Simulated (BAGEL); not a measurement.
# BH3SO (SMILES OBS) at HF/3-21G (density fitting with qzvpp-jkfit)

Aim: the vertical singlet–triplet gap of BH3SO at HF/3-21G (density fitting with qzvpp-jkfit), from 2 runs. 

The calculation is run with BAGEL 1.2.2.

## 1. The structure to begin with

BH3SO: 6 atoms, total charge 0, spin state singlet. SMILES: `OBS`. Geometry: relaxed at PBE0-D4/def2-TZVP. This is one conformer, not always the lowest.

Bond lengths: O1–B2 1.351 Å, B2–S3 1.813 Å, O1–H4 0.961 Å, B2–H5 1.193 Å, S3–H6 1.340 Å. Angles: O1–B2–S3 121.4°, O1–B2–H5 118.0°, S3–B2–H5 120.6°, B2–O1–H4 115.3°, B2–S3–H6 96.0°.

## 2. A single-point energy at HF/3-21G (density fitting with qzvpp-jkfit)

Input file hf.json:

```json
{ "bagel": [

{
  "title": "molecule",
  "basis": "3-21g",
  "df_basis": "qzvpp-jkfit",
  "angstrom": true,
  "geometry": [
    { "atom": "O", "xyz": [   -1.104400,   -0.090400,   -1.001800 ] },
    { "atom": "B", "xyz": [    0.054600,    0.169700,   -0.358100 ] },
    { "atom": "S", "xyz": [    0.336900,   -0.392500,    1.342100 ] },
    { "atom": "H", "xyz": [   -1.753100,   -0.587100,   -0.495400 ] },
    { "atom": "H", "xyz": [    0.894300,    0.783600,   -0.941900 ] },
    { "atom": "H", "xyz": [    1.571700,    0.116600,    1.455100 ] }
  ]
},
{ "title": "hf" },
{ "title": "print", "file": "orbitals.molden", "orbitals": true }

]}
```

Launch:

```
$ BAGEL_NUM_THREADS=1 BAGEL hf.json > hf.out
```

Standard output:

```text
* using 1 threads per process

  ===============================================================
  ===============================================================

  *** Geometry ***

  { "atom" : "O", "xyz" : [     -2.087014,     -0.170831,     -1.893128 ] },
  { "atom" : "B", "xyz" : [      0.103179,      0.320687,     -0.676711 ] },
  { "atom" : "S", "xyz" : [      0.636649,     -0.741718,      2.536201 ] },
  { "atom" : "H", "xyz" : [     -3.312879,     -1.109458,     -0.936170 ] },
  { "atom" : "H", "xyz" : [      1.689982,      1.480789,     -1.779933 ] },
  { "atom" : "H", "xyz" : [      2.970083,      0.220342,      2.749740 ] },

  Number of auxiliary basis functions:      334

  Since a DF basis is specified, we compute 2- and 3-index integrals:
    o Being stored without compression. Storage requirement is 0.004 GB

  Number of basis functions:       37
  Number of electrons      :       32

    * METHOD: MOLECULE                             0.07

  *** RHF ***

  === Nuclear Repulsion ===
    88.7688684799

      * DIIS with orbital gradients will be used.

  === RHF iteration (3-21g) ===
      0       -496.25773605          0.03030145           0.01
      1       -496.33051894          0.01801530           0.01
      2       -496.35714403          0.00194758           0.01
      3       -496.35786901          0.00032228           0.01
      4       -496.35790161          0.00010400           0.01
      5       -496.35790552          0.00002302           0.01
      6       -496.35790575          0.00000626           0.01
      7       -496.35790577          0.00000143           0.01
      8       -496.35790577          0.00000059           0.01
      9       -496.35790577          0.00000019           0.01
     10       -496.35790577          0.00000006           0.01
     11       -496.35790577          0.00000002           0.01
     12       -496.35790577          0.00000001           0.01
    * SCF iteration converged.

    * Permanent dipole moment:
           (   -0.023604,     0.018800,    -0.072852) a.u.

    * METHOD: HF                                   0.19

    * METHOD: PRINT                                0.00

  ===============================================================
```

Run time: 0.44 s. Hardware: 1 thread of Arm Neoverse V1, shared host.

## 3. The triplet, same level

Input file calc.json:

```json
{ "bagel" : [

{
  "title" : "molecule",
  "basis" : "3-21g",
  "df_basis" : "qzvpp-jkfit",
  "angstrom" : "true",
  "geometry" : [
    { "atom" : "O", "xyz" : [      -1.104400,      -0.090400,      -1.001800 ] },
    { "atom" : "B", "xyz" : [       0.054600,       0.169700,      -0.358100 ] },
    { "atom" : "S", "xyz" : [       0.336900,      -0.392500,       1.342100 ] },
    { "atom" : "H", "xyz" : [      -1.753100,      -0.587100,      -0.495400 ] },
    { "atom" : "H", "xyz" : [       0.894300,       0.783600,      -0.941900 ] },
    { "atom" : "H", "xyz" : [       1.571700,       0.116600,       1.455100 ] }
  ]
},

{ "title" : "uhf", "nopen" : 2 },

{ "title" : "print", "file" : "orbitals.molden", "orbitals" : "true" }

]}
```

Launch:

```
$ BAGEL_NUM_THREADS=1 BAGEL calc.json > calc.out
```

Standard output:

```text
* using 1 threads per process

  ===============================================================
  ===============================================================

  *** Geometry ***

  { "atom" : "O", "xyz" : [     -2.087014,     -0.170831,     -1.893128 ] },
  { "atom" : "B", "xyz" : [      0.103179,      0.320687,     -0.676711 ] },
  { "atom" : "S", "xyz" : [      0.636649,     -0.741718,      2.536201 ] },
  { "atom" : "H", "xyz" : [     -3.312879,     -1.109458,     -0.936170 ] },
  { "atom" : "H", "xyz" : [      1.689982,      1.480789,     -1.779933 ] },
  { "atom" : "H", "xyz" : [      2.970083,      0.220342,      2.749740 ] },

  Number of auxiliary basis functions:      334

  Since a DF basis is specified, we compute 2- and 3-index integrals:
    o Being stored without compression. Storage requirement is 0.004 GB

  Number of basis functions:       37
  Number of electrons      :       32

    * METHOD: MOLECULE                             0.07

  *** Open-shell HF ***

  === Nuclear Repulsion ===
    88.7688684799

      * DIIS with orbital gradients will be used.

  === UHF iteration (3-21g) ===
      0       -495.98425652          0.06661687           0.02
      1       -496.08098507          0.04028569           0.02
      2       -496.10653181          0.02680296           0.02
      3       -496.12171451          0.00168563           0.02
      4       -496.12220725          0.00049400           0.02
      5       -496.12230013          0.00032045           0.02
      6       -496.12235686          0.00013732           0.02
      7       -496.12236450          0.00004414           0.02
      8       -496.12236523          0.00001510           0.02
      9       -496.12236529          0.00000472           0.02
     10       -496.12236533          0.00000115           0.02
     11       -496.12236534          0.00000042           0.02
     12       -496.12236534          0.00000021           0.02
     13       -496.12236534          0.00000010           0.02
     14       -496.12236534          0.00000006           0.02
     15       -496.12236534          0.00000005           0.02
     16       -496.12236534          0.00000004           0.02
     17       -496.12236534          0.00000002           0.02
     18       -496.12236534          0.00000001           0.02
    * SCF iteration converged.

    * S^2 (UHF) is 2.0168

    * Permanent dipole moment:
           (   -0.479837,     0.627806,    -2.080925) a.u.

    * METHOD: UHF                                  0.43

    * METHOD: PRINT                                0.00

  ===============================================================
```

It took 0.66 s on 1 thread of Arm Neoverse V1, shared host.

## 4. Results

At HF/3-21G (density fitting with qzvpp-jkfit):

```
                                        quantity          value
                           singlet: total energy  -496.35791 Eh
                          singlet: dipole moment         0.20 D
                            singlet: HOMO energy      -10.88 eV
                            singlet: LUMO energy        4.03 eV
                          singlet: HOMO–LUMO gap       14.92 eV
                           triplet: total energy  -496.12237 Eh
                          triplet: dipole moment         5.66 D
                                   triplet: ⟨S²⟩          2.017
vertical energy of the triplet above the singlet       6.409 eV
```

What this shows: At this shape the triplet lies 6.41 eV (618 kJ/mol) above the singlet.
